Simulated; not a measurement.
# Reading a saddle point

A first-order saddle point of C₂H₄Cl₂, singlet, PBE0-D4/def2-TZVP, with one imaginary mode of 1030i cm⁻¹:

C1  (-0.324, -1.236, 0.086)
Cl2  (1.261, -1.722, 0.587)
Cl3  (-0.559, -1.399, -1.621)
H4  (-0.673, -0.172, 0.529)
C5  (0.003, 0.943, 0.136)
H6  (0.825, 0.829, -0.559)
H7  (0.314, 1.276, 1.124)
H8  (-0.846, 1.481, -0.282)
(Å)

Program: an electronic-structure code. Basis: def2-TZVPP and def2-QZVPP. Cores are frozen in the correlated methods. Extrapolation: Hartree–Fock as exp(−7.88 √X), correlation as X^−2.97.

Q: Which contacts change along the imaginary mode, and what lies on either side? (A judgement: the text doesn't fix the answer.)

A: Computed: The step is CCl₂ + CH₄ → C₂H₄Cl₂ (CC(Cl)Cl), with the molecules in contact on both sides. Shortening one way: C1–H4, C1–C5; lengthening the same way: H4–C5.
```json
{"pair": "C1–H4", "one side (Å)": "2.85", "saddle (Å)": "1.20", "other side (Å)": "1.09"}
{"pair": "C1–C5", "one side (Å)": "3.60", "saddle (Å)": "2.20", "other side (Å)": "1.50"}
{"pair": "H4–C5", "one side (Å)": "1.09", "saddle (Å)": "1.36", "other side (Å)": "2.17"}
```

Q: Which side is lower, and how far does the saddle lie above each? (Judge from chemistry; the value comes from the calculation.)

A: Computed: The side with C1–H4, C1–C5 short is lower by 302.2 kJ/mol; the saddle lies 385.5 kJ/mol above it and 83.4 kJ/mol above the other (CCSD(T) at an estimated basis limit (MP2 extrapolated from triple and quadruple zeta, plus CCSD(T) − MP2 in triple zeta); electronic energies).

The T1 diagnostic stays at or below 0.018. The restricted Hartree–Fock reference is unstable towards an unrestricted one at one or more of these structures. The start structure is not quite a true minimum (one mode of 36i cm⁻¹).

For scale, one of the runs: CCSD(T)/def2-TZVPP, 202 basis functions, launched by `dft run in.yaml --threads 4 --pin off --events-out ev --progress --plain --max-ram 9574MiB`. Time: 14 s of wall clock on 4 CPU threads of an AMD EPYC 9B45; the host was shared. Peak host memory: 2.5 GiB.
